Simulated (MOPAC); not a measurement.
**PM3 run of C2H3N3 (1H-1,2,4-triazole)**

Aim: the vertical ionisation energy of C2H3N3 (1H-1,2,4-triazole) at PM3, from 2 runs. 

The calculation is run with MOPAC 23.2.5.

2 further runs of the same task are left out: 2 set aside as unsound or not needed.

## (1) The molecule

C2H3N3 has 8 atoms, charge 0, and is taken as a singlet. As SMILES, `c1nc[nH]n1`. The shape was relaxed beforehand at PM3.

Bond lengths: C1–N2 1.387 Å, N2–C3 1.353 Å, C3–N4 1.383 Å, C1–N5 1.351 Å, N4–N5 1.360 Å, C1–H6 1.092 Å, C3–H7 1.093 Å, N4–H8 0.987 Å. Some angles: C1–N2–C3 108.4°, N2–C1–N5 108.8°, N2–C3–N4 106.0°, C3–N4–N5 110.2°, C1–N5–N4 106.6°, N2–C1–H6 125.3°, N5–C1–H6 125.9°, N2–C3–H7 125.7°, N4–C3–H7 128.3°, C3–N4–H8 129.4°.

## (2) The harmonic vibrations at PM3

Contents of run.mop:

```
PM3 FORCE THERMO SINGLET THREADS=1 AUX(PRECISION=6)
frequencies of C2H3N3
c1nc[nH]n1
C     -0.564805 +1     1.170914 +1    -0.165867 +1
N      0.751600 +1     0.942840 +1     0.205089 +1
C      0.951945 +1    -0.393950 +1     0.270297 +1
N     -0.256330 +1    -0.977958 +1    -0.064530 +1
N     -1.182966 +1    -0.019172 +1    -0.331263 +1
H     -1.021970 +1     2.153482 +1    -0.300835 +1
H      1.891038 +1    -0.885758 +1     0.537004 +1
H     -0.494832 +1    -1.934133 +1    -0.125629 +1
```

Command:

```bash
$ mopac run.mop
```

run.out:

```text
MOPAC v23.2.5
PM3 CALCULATION RESULTS
[...]
           Empirical Formula: C2 H3 N3  =     8 atoms
      MOLECULAR POINT GROUP   :   Cs
[...]
 DIPOLE           X         Y         Z       TOTAL
 POINT-CHG.     0.622     2.034    -0.000     2.127
 HYBRID         0.379     0.773     0.001     0.861
 SUM            1.001     2.807     0.001     2.980
          GRADIENT NORM =   0.04191
[...]
          ZERO POINT ENERGY      35.359 KCAL/MOL
[...]
 FREQUENCY           406.79         N 4 -- H 8         +28.7% ( 90.3%)      0.0%
[...]
 FREQUENCY           549.85         N 4 -- H 8         +18.9% ( 55.1%)      0.0%
[...]
 FREQUENCY          1605.46         C 1 -- N 5         +14.6% ( 64.2%)     93.8%
[...]
 FREQUENCY          3065.05         C 3 -- H 7         +58.6% ( 79.7%)    100.0%
[...]
 FREQUENCY          3073.26         C 1 -- H 6         +58.0% ( 79.5%)    100.0%
[...]
 FREQUENCY          3450.50         N 4 -- H 8         +95.7% (100.0%)    100.0%
[...]
   TEMP. (K)   PARTITION FUNCTION   H.O.F.    ENTHALPY  HEAT CAPACITY ENTROPY
                                   KCAL/MOL   CAL/MOLE    CAL/K/MOL  CAL/K/MOL
 298.00  VIB.     0.1469D+01                   669.4601     7.5427     3.0101
         ROT.     0.4048D+05                   888.2803     2.9808    24.0623
         INT.     0.5945D+05                  1557.7404    10.5235    27.0724
         TRA.     0.5549D+27                  1480.4672     4.9680    38.6125
         TOT.                       51.765    3038.2076    15.4915    65.6850
 200.00  VIB.     0.1108D+01                   152.1898     3.1223     0.9640
         ROT.     0.2226D+05                   596.1613     2.9808    22.8736
[...]
           FORCE CONSTANT IN CARTESIAN COORDINATES (Millidynes/A)
    ATOM   CHEMICAL       X               Y               Z
   NUMBER   SYMBOL  FORCE CONSTANT  FORCE CONSTANT  FORCE CONSTANT
      1       C       10.461975       13.669805        2.142135
      2       N        8.125869        9.368077        1.246725
      3       C       14.053011       10.008686        1.868613
      4       N        9.326879       14.249363        0.740823
      5       N        7.989656        8.918751        1.098037
      6       H        2.128657        3.615183        0.331610
      7       H        4.741203        1.009399        0.314037
      8       H        0.836577        6.534831        0.131753
[...]
 * JOB ENDED NORMALLY *
[...]
```

Wall time 0.14 s (1 thread of Arm Neoverse N1, shared host).

## (3) The doublet cation: a single-point energy at PM3

Contents of mol.mop:

```
PM3 DOUBLET 1SCF DISP CHARGE=1 AUX(PRECISION=6) THREADS=1


C     -0.564805 +1     1.170914 +1    -0.165867 +1
N      0.751600 +1     0.942840 +1     0.205089 +1
C      0.951945 +1    -0.393950 +1     0.270297 +1
N     -0.256330 +1    -0.977958 +1    -0.064530 +1
N     -1.182966 +1    -0.019172 +1    -0.331263 +1
H     -1.021970 +1     2.153482 +1    -0.300835 +1
H      1.891038 +1    -0.885758 +1     0.537004 +1
H     -0.494832 +1    -1.934133 +1    -0.125629 +1
```

Command:

```bash
$ mopac mol.mop
```

mol.out:

```text
MOPAC v23.2.5
PM3 CALCULATION RESULTS
[...]
           Empirical Formula: C2 H3 N3  =     8 atoms
      MOLECULAR POINT GROUP   :   Cs
[...]
     SCF FIELD WAS ACHIEVED
[...]
                              SUM =        285.56741 KCAL/MOL = FINAL HEAT OF FORMATION
          TOTAL ENERGY            =       -758.43723 EV
          ELECTRONIC ENERGY       =      -2658.86286 EV
          CORE-CORE REPULSION     =       1900.42562 EV
          COSMO AREA              =         96.60 SQUARE ANGSTROMS
          COSMO VOLUME            =         81.15 CUBIC ANGSTROMS
          IONIZATION POTENTIAL    =         17.254424 EV
          ALPHA SOMO LUMO (EV)    =        -17.290 -6.793
          BETA  SOMO LUMO (EV)    =        -17.254 -9.798
          NO. OF ALPHA ELECTRONS  =         13
          NO. OF BETA  ELECTRONS  =         12
          MOLECULAR WEIGHT        =         69.0658         POINT GROUP:  Cs
[...]
                             CARTESIAN COORDINATES
   1    C       -0.564805000     1.170914000    -0.165867000
   2    N        0.751600000     0.942840000     0.205089000
   3    C        0.951945000    -0.393950000     0.270297000
   4    N       -0.256330000    -0.977958000    -0.064530000
   5    N       -1.182966000    -0.019172000    -0.331263000
   6    H       -1.021970000     2.153482000    -0.300835000
   7    H        1.891038000    -0.885758000     0.537004000
   8    H       -0.494832000    -1.934133000    -0.125629000
           Empirical Formula: C2 H3 N3  =     8 atoms
      MOLECULAR POINT GROUP   :   Cs
[...]
              NET ATOMIC CHARGES AND DIPOLE CONTRIBUTIONS
  ATOM NO.   TYPE          CHARGE      No. of ELECS.   s-Pop       p-Pop
    1          C           0.177150        3.8228     1.26818     2.55467
    2          N           0.060107        4.9399     1.63876     3.30113
    3          C          -0.225671        4.2257     1.28065     2.94502
    4          N           0.660609        4.3394     1.25770     3.08170
    5          N          -0.252894        5.2529     1.72207     3.53083
    6          H           0.211449        0.7886     0.78855
    7          H           0.232747        0.7673     0.76725
    8          H           0.136503        0.8635     0.86350
 DIPOLE           X         Y         Z       TOTAL
 POINT-CHG.     0.400    -2.005     0.126     2.048
 HYBRID         0.189    -0.804     0.059     0.828
 SUM            0.589    -2.809     0.185     2.876
[...]
                    (S**2)  =    0.862082
[...]
 * JOB ENDED NORMALLY *
[...]
```

It took 0.08 s on 1 thread of Arm Neoverse N1, shared host.

## (4) Summary of results

At PM3:

```
                                          quantity           value
                     run 2, PM3: heat of formation   51.8 kcal/mol
            run 2, PM3: lowest harmonic wavenumber        407 cm⁻¹
           run 2, PM3: highest harmonic wavenumber       3450 cm⁻¹
                     run 2, PM3: zero-point energy    147.9 kJ/mol
                      doublet cation: total energy    -27.87205 Eh
        doublet cation: HOMO energy (over α and β)       -17.25 eV
        doublet cation: LUMO energy (over α and β)        -9.80 eV
                 doublet cation: heat of formation  285.6 kcal/mol
                              doublet cation: ⟨S²⟩           0.862
vertical ionisation energy (to the doublet cation)       10.139 eV
```

In words: Removing an electron at fixed nuclei costs 10.14 eV (978 kJ/mol). All 18 modes (run 2, PM3) are real, so the shape is a minimum at this level. ⟨S²⟩ (doublet cation) is 0.86 where a pure doublet has 0.75: the reference is spin-contaminated.
